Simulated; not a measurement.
Input (B3LYP-D3(BJ)/def2-TZVP):

Input:
```yaml
crystal:
  periodic: [false, false, false]
  atoms:
    - {symbol: C, position_ang: [-0.09381245, -0.91650534, -0.07128985]}
    - {symbol: S, position_ang: [-0.16859654, -0.23005216, 1.49863403]}
    - {symbol: C, position_ang: [-0.13808587, 0.53688809, -0.16216958]}
    - {symbol: H, position_ang: [0.66749396, -1.59583806, -0.40008208]}
    - {symbol: H, position_ang: [0.74194853, 1.12720258, -0.40470109]}
    - {symbol: H, position_ang: [-1.07492360, 1.00730300, -0.43252247]}
basis:
  gaussian:
    orbitals: def2-TZVP
hamiltonian:
  xc: b3lyp
  dispersion: d3bj
magnetization: {spin_polarized: true, initial_magnetization: 1}
relax: {f_tol: 0.002, max_steps: 150}
```

Output:

```
Functional definition: B3LYP
integrals: 0.03 GiB planned
763 factors; their error is unknown
mean field: 0.44 GiB planned
mean field evaluation 1: about -12946.6900 eV, gradient 4.7e1 eV
mean field evaluation 2: about -12920.4688 eV, gradient 8.1e1 eV
mean field evaluation 4: about -12957.2377 eV, gradient 5.2e0 eV
mean field evaluation 8: about -12957.3835 eV, gradient 4.8e-2 eV
mean field evaluation 16: about -12957.3909 eV, gradient 1.2e-4 eV
mean field -12957.39094228 eV, -476.1753342938 hartree, gradient 4.6e-5 eV, S^2 0.755769; 0 other end points of the search recorded, 0 dependent functions left out
the calculation of the forces begins
reference -12957.39115181 eV, -476.1753419938 hartree; 16, 15 occupied and 101, 102 virtual orbitals, 763 factors
relax step   1: F+E_penalty+E_count = -12957.57955822 eV  Δ(F+E_penalty+E_count) = +0.000e0 eV  max|allowed force component| = 6.044e-1 eV/Å  Δτ_max = 0.0000 Å  (31 SCF iters, accepted)
these checks for a lower state are left out or cut short: starts, cluster_reference, orbital_swaps, neighbouring_geometries, increment
integrals: 0.03 GiB planned
763 factors; their error is unknown
mean field: 0.44 GiB planned
mean field -12957.40063079 eV, -476.1756903399 hartree, gradient 1.3e-5 eV, S^2 0.755758; 0 other end points of the search recorded, 0 dependent functions left out
the calculation of the forces begins
reference -12957.40084046 eV, -476.1756980453 hartree; 16, 15 occupied and 101, 102 virtual orbitals, 763 factors
relax step   2: F+E_penalty+E_count = -12957.58901740 eV  Δ(F+E_penalty+E_count) = -9.459e-3 eV  max|allowed force component| = 3.378e-1 eV/Å  Δτ_max = 0.0133 Å  (36 SCF iters, accepted)
these checks for a lower state are left out or cut short: starts, cluster_reference, orbital_swaps, neighbouring_geometries, increment
integrals: 0.03 GiB planned
763 factors; their error is unknown
mean field: 0.44 GiB planned
mean field evaluation 32: about -12957.4057 eV, gradient 1.4e-5 eV
mean field -12957.40572606 eV, -476.1758775876 hartree, gradient 1.4e-5 eV, S^2 0.755774; 0 other end points of the search recorded, 0 dependent functions left out
the calculation of the forces begins
reference -12957.40593569 eV, -476.1758852912 hartree; 16, 15 occupied and 101, 102 virtual orbitals, 763 factors
relax step   3: F+E_penalty+E_count = -12957.59385516 eV  Δ(F+E_penalty+E_count) = -4.838e-3 eV  max|allowed force component| = 7.125e-2 eV/Å  Δτ_max = 0.0166 Å  (35 SCF iters, accepted)
these checks for a lower state are left out or cut short: starts, cluster_reference, orbital_swaps, neighbouring_geometries, increment
integrals: 0.03 GiB planned
763 factors; their error is unknown
mean field: 0.44 GiB planned
mean field -12957.40617394 eV, -476.1758940469 hartree, gradient 1.1e-5 eV, S^2 0.755778; 0 other end points of the search recorded, 0 dependent functions left out
the calculation of the forces begins
reference -12957.40638343 eV, -476.1759017454 hartree; 16, 15 occupied and 101, 102 virtual orbitals, 763 factors
relax step   4: F+E_penalty+E_count = -12957.59427926 eV  Δ(F+E_penalty+E_count) = -4.241e-4 eV  max|allowed force component| = 3.858e-2 eV/Å  Δτ_max = 0.0040 Å  (36 SCF iters, accepted)
these checks for a lower state are left out or cut short: starts, cluster_reference, orbital_swaps, neighbouring_geometries, increment
integrals: 0.03 GiB planned
763 factors; their error is unknown
mean field: 0.44 GiB planned
mean field -12957.40623676 eV, -476.1758963556 hartree, gradient 1.1e-5 eV, S^2 0.755782; 0 other end points of the search recorded, 0 dependent functions left out
the calculation of the forces begins
reference -12957.40644621 eV, -476.1759040526 hartree; 16, 15 occupied and 101, 102 virtual orbitals, 763 factors
relax step   5: F+E_penalty+E_count = -12957.59434995 eV  Δ(F+E_penalty+E_count) = -7.069e-5 eV  max|allowed force component| = 9.477e-3 eV/Å  Δτ_max = 0.0019 Å  (37 SCF iters, accepted)
these checks for a lower state are left out or cut short: starts, cluster_reference, orbital_swaps, neighbouring_geometries, increment
integrals: 0.03 GiB planned
763 factors; their error is unknown
mean field: 0.44 GiB planned
mean field -12957.40624707 eV, -476.1758967346 hartree, gradient 1.1e-5 eV, S^2 0.755776; 0 other end points of the search recorded, 0 dependent functions left out
the calculation of the forces begins
reference -12957.40645653 eV, -476.1759044318 hartree; 16, 15 occupied and 101, 102 virtual orbitals, 763 factors
relax step   6: F+E_penalty+E_count = -12957.59435491 eV  Δ(F+E_penalty+E_count) = -4.953e-6 eV  max|allowed force component| = 3.362e-3 eV/Å  Δτ_max = 0.0012 Å  (36 SCF iters, accepted)
these checks for a lower state are left out or cut short: starts, cluster_reference, orbital_swaps, neighbouring_geometries, increment
integrals: 0.03 GiB planned
763 factors; their error is unknown
mean field: 0.44 GiB planned
mean field -12957.40624817 eV, -476.1758967747 hartree, gradient 1.1e-5 eV, S^2 0.755778; 0 other end points of the search recorded, 0 dependent functions left out
the calculation of the forces begins
reference -12957.40645762 eV, -476.1759044718 hartree; 16, 15 occupied and 101, 102 virtual orbitals, 763 factors
relax step   7: F+E_penalty+E_count = -12957.59435580 eV  Δ(F+E_penalty+E_count) = -8.936e-7 eV  max|allowed force component| = 1.294e-3 eV/Å  Δτ_max = 0.0006 Å  (37 SCF iters, accepted)
integrals: 0.03 GiB planned
763 factors; their error is unknown
mean field: 0.44 GiB planned
mean field evaluation 64: about -12920.0333 eV, gradient 8.1e1 eV
mean field -12957.40624816 eV, -476.1758967747 hartree, gradient 7.0e-5 eV, S^2 0.755778; 1 other end points of the search recorded, 0 dependent functions left out
the calculation of the forces begins
reference -12957.40645762 eV, -476.1759044718 hartree; 16, 15 occupied and 101, 102 virtual orbitals, 763 factors
Total energy: -12957.59456525 eV, -476.1828172999 hartree
Atom 0 at    -0.072048    -0.904740    -0.058346 Å, force    -0.001256     0.000769    -0.000394 eV/Å
Atom 1 at    -0.171193    -0.227166     1.524916 Å, force     0.000825     0.000041     0.000588 eV/Å
Atom 2 at    -0.141667     0.541821    -0.166907 Å, force     0.000342    -0.001295    -0.000386 eV/Å
Atom 3 at     0.656579    -1.612463    -0.425221 Å, force     0.000103     0.000188     0.000093 eV/Å
Atom 4 at     0.743617     1.128222    -0.397280 Å, force     0.000050     0.000567     0.000713 eV/Å
Atom 5 at    -1.081264     1.003325    -0.449293 Å, force    -0.000064    -0.000272    -0.000615 eV/Å
Dipole moment:     0.128201     0.127766    -0.221161 e Å
```

It need not be the lowest isomer of its formula.
